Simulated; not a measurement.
Input file:

```yaml
crystal:
  periodic: [false, false, false]
  atoms:
    - {symbol: Ta, position_ang: [0.000000, 0.000000, 0.000000]}
    - {symbol: C, position_ang: [0.000000, 0.000000, 1.983800]}
basis:
  gaussian: {orbitals: def2-SVP}
total_charge: 1
magnetization: {spin_polarized: false, initial_magnetization: 6}
correlation: {method: sc_nevpt2, electrons: outside_noble_gas, active_space: {window: {electrons: 6, orbitals: 9}}}
output: {forces: true}
```

```sh
$ dft run in.yaml --threads 1 --pin off --events-out ev --progress --plain --max-ram 2393MiB
```

Output:

```
461 factors; integrals over basis functions are off by at most 1.0e-3 eV
mean field evaluation 1: about -2550.5110 eV, gradient 1.5e1 eV
mean field evaluation 2: about -2550.5211 eV, gradient 1.5e1 eV
mean field evaluation 4: about -2551.5871 eV, gradient 3.5e0 eV
mean field evaluation 8: about -2551.7241 eV, gradient 2.2e-1 eV
mean field evaluation 16: about -2548.7275 eV, gradient 8.9e0 eV
mean field evaluation 32: about -2549.2559 eV, gradient 1.7e-1 eV
mean field evaluation 64: about -2551.0083 eV, gradient 6.9e-1 eV
mean field evaluation 96: about -2549.1485 eV, gradient 5.7e-1 eV
mean field evaluation 128: about -2550.9174 eV, gradient 5.4e-1 eV
mean field evaluation 160: about -2550.9936 eV, gradient 7.0e-1 eV
mean field evaluation 192: about -2551.6688 eV, gradient 1.3e0 eV
mean field -2551.72493701 eV, -93.7741618140 hartree, gradient 2.8e-6 eV, S^2 12.000000; 16 other end points of the search recorded, 0 dependent functions left out
reference -2551.72493701 eV, -93.7741618140 hartree; 12, 6 occupied and 34, 40 virtual orbitals, 461 factors
state -2552.27633585 eV, -93.7944253474 hartree
state -2552.27633585 eV, -93.7944253474 hartree; corrected -2554.64664576 eV, -93.8815326299 hartree
the calculation of the forces begins
Total energy: -2554.64664576 eV, -93.8815326299 hartree
Atom 0 at     0.000000     0.000000     0.000000 Å, force     0.000000     0.000000    -1.502839 eV/Å
Atom 1 at     0.000000     0.000000     1.983800 Å, force    -0.000000    -0.000000     1.502839 eV/Å
Dipole moment:    -0.000000     0.000000    -0.341589 e Å
```

Forces (eV/Å):
```
Ta   0.000  0.000 -1.503
C    0.000  0.000  1.503
```

Ran on 1 thread of Intel Xeon, shared host: 17 s wall, 0.1 GiB peak host memory.
